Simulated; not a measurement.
Program: an electronic-structure code. Geometries: PBE0-D4/def2-TZVP. ΔE: electronic, gas phase. CCSD(T)/CBS adds triple-zeta CCSD(T) − MP2 to the extrapolated MP2 energy (def2 sets, frozen cores). This one scheme is used for every species. Functionals use def2-TZVPP. One conformer a species, not always the lowest.

Consider the substitution at a C–O bond: `N=COCN` + `O=CO` → `NCOC=O` + `N=CO`.

| level | ΔE (kJ/mol) |
| --- | --- |
| PBE-D4 | -28.9 |
| PBE | -29.7 |

Q: What does CCSD(T)/CBS give? (Estimate.)

A: the program gave: -30.8 kJ/mol. The listed levels differ from it by 1.9, 1.1 kJ/mol.

Largest T1 diagnostic among the species: 0.016.

In def2-TZVPP, CCSD(T) changes the Hartree–Fock value by +4.4 kJ/mol (the triples alone add +0.7 kJ/mol) and MP2 changes it by +4.6 kJ/mol.

CCSD(T)/CBS has its own doubt, a few kJ/mol and more with outer-core shells, so smaller differences from it don't rank the levels.

Wall times of runs on species here: PBE0-D4/def2-TZVP vibrational analysis (3 runs), 23 to 99 s each. They ran on 2 to 4 threads of various AMD EPYC and Arm Neoverse processors. Shared hosts; development build.
